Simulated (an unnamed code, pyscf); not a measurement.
silane (SiH₄) + hydrogen chloride (HCl) → silane (SiH₄) + hydrogen chloride (HCl), a four-centre exchange on the singlet surface: H–Si, Cl–H broken, H–Si, Cl–H formed. Single points on ωB97X-D3(BJ)/def2-SVP structures (PySCF, gas phase). Wave-function energies: unnamed code, frozen core, RHF or UHF references. In kJ/mol, from the separated reactants.

Cost: rough CPU time of the saddle's run relative to CCSD(T)/cc-pV(D+d)Z, from one job on a shared machine, with the HF step and its search for lower states.

```
level                   barrier  reaction energy  cost
----------------------  -------  ---------------  ----
ωB97M-D3(BJ)/def2-TZVP   257.65             0.00     –
M06-2X/def2-TZVP         253.11             0.00     –
CCSD(T)/cc-pV(D+d)Z      291.80             0.00     1
CCSDT(Q)/cc-pV(D+d)Z          …             0.00    71
CCSD(T)/cc-pV(T+d)Z      270.25             0.00     7
CCSD(T)/cc-pV(Q+d)Z           …             0.00     –
```

**Question.** Complete the blanks.

**Answer.** 
- CCSDT(Q)/cc-pV(D+d)Z, barrier: 289.85
- CCSD(T)/cc-pV(Q+d)Z, barrier: 260.65

In cc-pV(D+d)Z, going from CCSD(T) to CCSDT(Q) shifts the barrier by -1.95 and the reaction energy by 0.00 kJ/mol. With HF in the quadruple-zeta basis and the correlation energy extrapolated as X⁻³ from X = 3, 4, CCSD(T) gives 255.16 and 0.00; adding the double-zeta shift gives ΔE‡ = 253.21 and ΔE = 0.00 kJ/mol, without core correlation, relativity or geometry relaxation at these levels. The same reactants have a lower exit, to H₃Si–Cl + H₂ (barrier +157.03 kJ/mol at ωB97M-D3(BJ), against +257.65 kJ/mol here). One saddle was located; it need not be the lowest between these sides.
